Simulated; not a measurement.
Input

```yaml
crystal:
  lattice:
    - [-2.0009445174, 2.0009445174, 1.6507155024]
    - [2.0009445174, -2.0009445174, 1.6507155024]
    - [2.0009445174, 2.0009445174, -1.6507155024]
  atoms:
    - { symbol: Pa, position: [0.0, 0.0, 0.0] }
hamiltonian:
  xc: lda
  pseudopotentials:
    kind: paw
    paw:
      Pa: "pseudopotentials/Pa.paw"
basis:
  ecutwfc: 420
  fft_grid_basis: typed
kpoints:
  mp_grid: { grid: [12, 12, 11], shift: [0, 0, 0] }
magnetization:
  spin_polarized: false
scf:
  occupations: { method: fermi_dirac, width: 0.1 }
relax:
  max_steps: 60
  f_tol: 0.01
  cell: { fix: [volume] }
```

Output

```
Warning: the record states the generating functional pbe (its physics header spells it `PBE`), which answers neither for hamiltonian.xc's functional nor for the lda family's — results may be inconsistent (PPs are generated against a specific XC)
Warning: crystal.symmetry: narrowed to the stabiliser of the k-point mesh — unitary ops 16 → 4; excluded 12 operations that carry a point of the 12×12×11 mesh (shift [0, 0, 0]) off the mesh (the run samples exactly the mesh kpoints.mp_grid names, as under crystal.symmetry.detect: false, and its converged state has the mesh's symmetry, not the crystal's; ε∞, the Born charges and the force constants of a linear response (`dielectric:` by the response, `phonons.method: dfpt`) are averaged over those of the crystal's operations that the state keeps within a tolerance, where `mesh_tensors`, `unaveraged_element` or `gamma_mean_max_change_ev_ang2` stands beside them; a row that `dielectric.field_direction` solves alone is averaged likewise, with nothing beside; a Γ-centred mesh of equal divisions is mapped onto itself by every operation and keeps the whole group, as does a half-shifted one under kpoints.further_shifts: images)
band count auto-derived: 16 (N_el = 13.0; filled up to band 7; 11 by the electrons, moments and atoms)
Engine: dft, x86_64-unknown-linux-gnu
Pseudopotentials: kind: paw
Pseudopotential: Pa, paw, valence charge 13, recommended cutoff 420 eV (normal) 
Functional definition: SPW92
  exchange = slater_x
  correlation = pw_c
Crystal: 1 atoms, lattice volume = 26.436 Å³
Basis set: ecut = 420 eV, 529 PW (Γ)
Bands: 16, of which v1, the nominal top of the filled ones, is band 7 counted from 1 (6 counted from 0)
Symmetry: 4 space group operations
k-points: 433 of 1584
Non-local potential: Pa, projectors of the file, l = 0: 3, l = 1: 2, l = 2: 2, l = 3: 3
PAW form: soft (Blöchl's): semilocal exchange-correlation on the pseudo side does not see the compensation charge
PAW frozen core: Pa, regenerated for the run's functional, and the local potential with it (the file was generated under x = pbe(κ = 0.804, μ = 0.2195149727645171), c = pbe(β = 0.06672455060314922))
PAW one-centre angular grid: Pa, 590 points (default); XC on 64 Gauss nodes
Initial density: superposition of atomic densities (neutral atoms: chi_scale 0, normalization atom), corrected by the library's trained network
Initial wavefunctions: pseudopotential atomic-orbital guess
Functional: x = slater, c = lda
SCF iter   1: F=—  HF=-13278.754951 eV  |F-HF|=—  |Δ(HF+E_count)|=         —  Δρ=1.27e-2  dr2=2.42e-2  ethr=1.77e-3  ⟨swp⟩=5.8  Hψ=39365  notcnv=0
SCF iter   2: F=—  HF=-13278.753722 eV  |F-HF|=—  |Δ(HF+E_count)|=   1.23e-3  Δρ=7.80e-3  dr2=1.15e-2  ethr=1.86e-4  ⟨swp⟩=1.0  Hψ=10392  notcnv=0
SCF iter   3: F=—  HF=-13278.751976 eV  |F-HF|=—  |Δ(HF+E_count)|=   1.75e-3  Δρ=1.00e-3  dr2=2.40e-4  ethr=8.86e-5  ⟨swp⟩=2.6  Hψ=9613  notcnv=0
SCF iter   4: F=—  HF=-13278.751903 eV  |F-HF|=—  |Δ(HF+E_count)|=   7.28e-5  Δρ=4.12e-4  dr2=4.57e-5  ethr=1.85e-6  ⟨swp⟩=2.5  Hψ=9552  notcnv=0
SCF iter   5: F=—  HF=-13278.751884 eV  |F-HF|=—  |Δ(HF+E_count)|=   1.86e-5  Δρ=3.38e-5  dr2=2.24e-7  ethr=3.51e-7  ⟨swp⟩=2.1  Hψ=9334  notcnv=0
SCF iter   6: F=-13278.751884 eV  HF=-13278.751884 eV  |F-HF|=2.71e-9  |Δ(HF+E_count)|=   3.41e-8  Δρ=5.16e-6  dr2=2.94e-9  ethr=7.69e-10  ⟨swp⟩=4.3  Hψ=18105  notcnv=0
SCF 1 converged in 6 iterations: F = -13278.751884 eV  dr2 = 2.94e-9
relax step   1: F+E_penalty+E_count = -13278.75188412 eV  Δ(F+E_penalty+E_count) = +0.000e0 eV  max|allowed force component| = 0.000e0 eV/Å  Δτ_max = 0.0000 Å  P = -12.009 GPa  Ω = 26.436 Å³  fix = [volume]  reactions: volume -12.009 GPa  (6 SCF iters, dr2 threshold 1.00e-7 eV, accepted)
...
iter 4 did not close the SCF: its close was put off for the readings that it lacked (scf_convergence_deferred on its scf_iter line)
SCF iter   4: F=-13278.755665 eV  HF=-13278.755665 eV  |F-HF|=3.64e-12  |Δ(HF+E_count)|=  9.64e-11  Δρ=7.07e-8  dr2=6.47e-13  ethr=1.00e-12  ⟨swp⟩=1.5  Hψ=8054  notcnv=0
iter 5 did not close the SCF: its close was put off for the readings that it lacked (scf_convergence_deferred on its scf_iter line)
SCF iter   5: F=-13278.755665 eV  HF=-13278.755665 eV  |F-HF|=3.64e-12  |Δ(HF+E_count)|=  3.64e-12  Δρ=2.07e-8  dr2=5.08e-14  ethr=1.00e-12  ⟨swp⟩=1.0  Hψ=6928  notcnv=0
iter 6 did not close the SCF: its close was put off for the readings that it lacked (scf_convergence_deferred on its scf_iter line)
SCF iter   6: F=-13278.755665 eV  HF=-13278.755665 eV  |F-HF|=1.09e-11  |Δ(HF+E_count)|=  1.82e-12  Δρ=7.34e-9  dr2=8.54e-15  ethr=1.00e-12  ⟨swp⟩=1.0  Hψ=6928  notcnv=0
iter 7 did not close the SCF: its close was put off for the readings that it lacked (scf_convergence_deferred on its scf_iter line)
SCF iter   7: F=-13278.755665 eV  HF=-13278.755665 eV  |F-HF|=3.64e-12  |Δ(HF+E_count)|=  1.82e-12  Δρ=1.85e-9  dr2=7.40e-16  ethr=1.00e-12  ⟨swp⟩=1.0  Hψ=6928  notcnv=0
SCF iter   8: F=-13278.755665 eV  HF=-13278.755665 eV  |F-HF|=1.82e-12  |Δ(HF+E_count)|=  1.82e-12  Δρ=5.53e-10  dr2=7.38e-17  ethr=1.00e-12  ⟨swp⟩=2.0  Hψ=17548  notcnv=0
SCF 4 converged in 8 iterations: F = -13278.755665 eV  dr2 = 7.38e-17
relax step   4: F+E_penalty+E_count = -13278.75566514 eV  Δ(F+E_penalty+E_count) = +9.982e-6 eV  max|allowed force component| = 0.000e0 eV/Å  Δτ_max = 0.0000 Å  P = -11.984 GPa  Ω = 26.436 Å³  fix = [volume]  reactions: volume -11.984 GPa  stress off target by 4.53e-2 GPa on what of the cell is left free  SCF on the basis re-selected at this cell (its energy is not comparable with the rows above)  (8 SCF iters)
basis re-selected at this cell: Δ(F+E_penalty+E_count) = +9.982e-6 eV, ΔP = +0.001 GPa vs the last step (what re-selecting the basis moved, of the pressure what is left beyond the Pulay correction that the steps carried, after the strain that the cell walked since its last selection, with what the two solves' SCF thresholds leave and, on support functions, any second-order correction that the steps lacked; it is no measure of the basis error at this ecutwfc). This SCF's stress stands 4.53e-2 GPa from its target on what of the cell is left free (relax.cell.stress_tol is 5.00e-2 GPa) and its largest allowed force component is 0.00e0 eV/Å (relax.f_tol is 1.00e-2 eV/Å): within both
SCF converged after 8 iterations
Free energy (F): -13278.755665 eV
Harris-Foulkes:  -13278.755665 eV  (|F-HF|=1.82e-12)
Internal energy: -13278.667599 eV  (E = F + TS)
E sigma→0 (E₀):  -13278.711632 eV
Entropy (-TS):   -0.088066 eV (-88.066 meV/atom)
Fermi energy:    18.587690 eV
--- Per-component energies (eV) ---
  E_band       = 42.818877
  E_kinetic    = 249.557054
  E_local      = -319.534279  (includes V_loc(G=0)·N_el)
  E_nonlocal   = 194.366359
  E_hartree    = 101.324621
  E_xc         = -234.460762
  E_vxc        = -179.604079  (∫ρ·V_xc dr)
  E_paw        = -12092.786763  (= ΣΔE_a)
  E_vpaw       = -104.615423  (= ΣTr[D̂ρ^β])
  E_aug_tail   = 0.000005  (compensation charges beyond the density's cutoff)
  E_ewald      = -1177.406029
  E_core_change = 0.272197  (= ΣΔE_core)
  E_smearing   = -0.088066  (= −TS)
  E_closure    = 0.000000  (closes the sum)
  Σ components = -13278.755665   (vs F -13278.755665, Δ=0.00e0)
--- Forces (eV/Å), atoms counted from 1 ---
  atom   1  Pa    -0.00000000    -0.00000000     0.00000000
  max |Σ_I F_I| component: 7.89e-31 eV/Å
--- Stress (GPa, compression-positive) ---
      -11.976574      -0.038209       0.007269
       -0.038209     -11.976574       0.007269
        0.007269       0.007269     -11.997927
  P = ⅓ Tr σ = -11.9837 GPa (-119.837 kbar)
--- Relaxed structure (3 steps of the walk, 3 accepted, 1 SCFs on fresh bases) ---
  F+E_penalty+E_count = -13278.75566514 eV   max|allowed force component| = 0.000e0 eV/Å   (the final SCF, on the basis selected at the relaxed cell)
  cell:  # Å, volume = 26.4364 Å³
    - [-2.0152669596396313, 2.0193207917200215, 1.6257072187016104]
    - [2.0193207917200215, -2.0152669596396313, 1.6257072187016104]
    - [2.013237976447142, 2.013237976447142, -1.6207932931560374]
  atoms:
    - { symbol: Pa, position: [0.0, 0.0, 0.0] }
```

Timing: the run behind this took 4.5 s (wall time) on 4 threads (processor not recorded). The program was a development build.
